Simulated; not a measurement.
**α-phase B: equilibrium lattice constant a by level of theory**

No measured value is used here.

| level (code) | value (Å) |
|---|---|
| LDA | 4.841 |
| PBE | 4.899 |
| HSE06 | (withheld) |
| Hartree–Fock | 4.948 |

Question: What belongs in the gaps?

Answer: 
- HSE06, value (Å): 4.878

Cutoffs and k meshes differ between the levels. The program's density-functional and Hartree–Fock values are scalar-relativistic unless marked +SOC, with PAW data made under PBE.
